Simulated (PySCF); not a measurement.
Choosing a molecule for a target property.

Species are written as SMILES; each is one conformer at its optimised geometry, gas phase, non-relativistic unless stated. Electronic properties by PySCF.

Dipoles, sizes and rotational constants follow the conformer. The torsions of the flexible species, by atom-mapped SMILES:
- `[CH2:1]=[CH:2][Si@H:3]([O:4][CH3:5])[SiH2:6][O:7][CH3:8]`: C1–C2–Si3–O4 135°, C2–Si3–O4–C5 57°, C2–Si3–Si6–O7 -67°, Si3–Si6–O7–C8 -179°
- `[CH:1]#[C:2][P@:3](=[CH2:4])([CH3:5])[CH2:6][CH2:7][CH3:8]`: C2–P3–C6–C7 -84°, P3–C6–C7–C8 65°
- `[CH:1]#[C:2][CH2:3][NH:4][SiH2:5][C:6]([F:7])([F:8])[SiH2:9][F:10]`: C2–C3–N4–Si5 -160°, C3–N4–Si5–C6 -174°, N4–Si5–C6–F7 -169°, Si5–C6–Si9–F10 42°
- `[CH2:1]=[CH:2][c:3]1[cH:4][cH:5][c:6]([F:7])[c:8](=[O:9])[cH:10][cH:11]1`: C1–C2–C3–C4 160°
- `[CH3:1][c:2]1[cH:3][p:4][c:5]([C:6]([F:7])([F:8])[F:9])[cH:10][n:11]1`: P4–C5–C6–F7 -118°

The conformers of `C=CP1CCCCC1` and `CC1=CP(P(C)C)CC1` aren't listed.

Task: Wanted: HOMO energy between -7.4 eV and -6 eV (PBE0/pcSseg-1) and HOMO–LUMO gap below 5.4 eV (PBE0/pcSseg-1), at GFN2-xTB geometries. Which candidate meets both?
A. `N(CC#C)[SiH2]C(F)([SiH2]F)F`
B. `CC1=CP(P(C)C)CC1`
C. `C=CP1CCCCC1`
D. `C[Si](C)(C)C`
E. `C=Cc1ccc(F)c(=O)cc1`
F. `C#C[P@](=C)(C)CCC`
G. `C=C[Si@H](OC)[SiH2]OC`

Result: E. Computed values:
```
                    species  HOMO energy  HOMO–LUMO gap
               C[Si](C)(C)C     -8.36 eV        9.52 eV
      C=C[Si@H](OC)[SiH2]OC     -7.61 eV        7.22 eV
N(CC#C)[SiH2]C(F)([SiH2]F)F     -7.27 eV        7.00 eV
        C=Cc1ccc(F)c(=O)cc1     -6.78 eV        4.17 eV
                C=CP1CCCCC1     -6.41 eV        6.26 eV
           CC1=CP(P(C)C)CC1     -5.81 eV        5.59 eV
          C#C[P@](=C)(C)CCC     -5.38 eV        5.27 eV
```

Task: Wanted: smallest rotational constant between 0.5 GHz and 1 GHz (GFN2-xTB) and dipole moment below 3 D (PBE0/pcSseg-1), at GFN2-xTB geometries. Which candidate meets both?
A. `C#CCN[SiH2]C(F)(F)[SiH2]F`
B. `C#C[P@](=C)(C)CCC`
C. `C=C[Si@H](OC)[SiH2]OC`
D. `CC1=NC=C(C(F)(F)F)P=C1`

Result: C. Computed values:
```
                  species  smallest rotational constant  dipole moment
C#CCN[SiH2]C(F)(F)[SiH2]F                     0.442 GHz         2.05 D
   CC1=NC=C(C(F)(F)F)P=C1                     0.523 GHz         3.25 D
    C=C[Si@H](OC)[SiH2]OC                     0.634 GHz         0.45 D
        C#C[P@](=C)(C)CCC                     1.138 GHz         2.87 D
```

Time and hardware: 8 timed runs behind this (PBE0/pcSseg-1 NMR shielding; inputs of 16 to 23 atoms) needed 22 s to 2.1 min of wall time each (median 71 s), on one thread of various Arm Neoverse processors (where recorded). Some hosts were shared with other jobs.
